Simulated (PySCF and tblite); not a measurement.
Values are calculated unless marked as measured or tabulated.
C₄H₉N, numbered as in [CH2:1]1[CH2:2][CH2:3][NH:4][CH2:5]1.

Level: PBE0-D3(BJ)/def2-TZVP (IEF-PCM, chloroform)//GFN2-xTB, thermal terms from GFN2-xTB, symmetry numbers and mirror pairs counted. Conformers within 2.5 kcal/mol (GFN2-xTB free energy) were kept, 5 at most. Couplings: B3LYP/6-31G* with pcJ-1 on H (gas phase; spin-dipole term only for pairs with B, N, F, Si or P). Couplings are for ¹H; a prime marks the second kind of pair between the same two sets of atoms. H–H couplings come out 0.1 to 0.9 Hz lower than with pcJ-1 on all atoms. Codes: tblite and PySCF.

The 5-ring runs over atoms 1–2–3–4–5.

```json
{"conformer": "1", "shape": "5-ring envelope (ring torsions -26, 44, -43, 25, 0°)", "weight %": "65.1"}
{"conformer": "2", "shape": "5-ring envelope (ring torsions 23, -38, 38, -23, 0°)", "weight %": "34.9"}
```

Give the couplings in each conformer and the averages at 298.15 K (pairs that fast motion interchanges averaged).


```tsv
coupling	pairs	1	2	average (Hz)
²J(H1,H1)	2	-12.8	-13.0	-12.9
³J(H1,H2)	2	4.3	4.5	4.4
³J(H1,H2′)	2	13.1	13.0	13.0
³J(H1,H5)	4	5.1	5.4	5.2
³J(H1,H5′)	4	9.3	9.0	9.2
²J(H3,H3)	2	-8.3	-12.9	-9.9
³J(H3,H4)	4	2.1	10.3	5.0
```

Timing: the run behind this (14 atoms in its input) took 57 s on one thread of Arm Neoverse V1. The host was shared with other jobs.
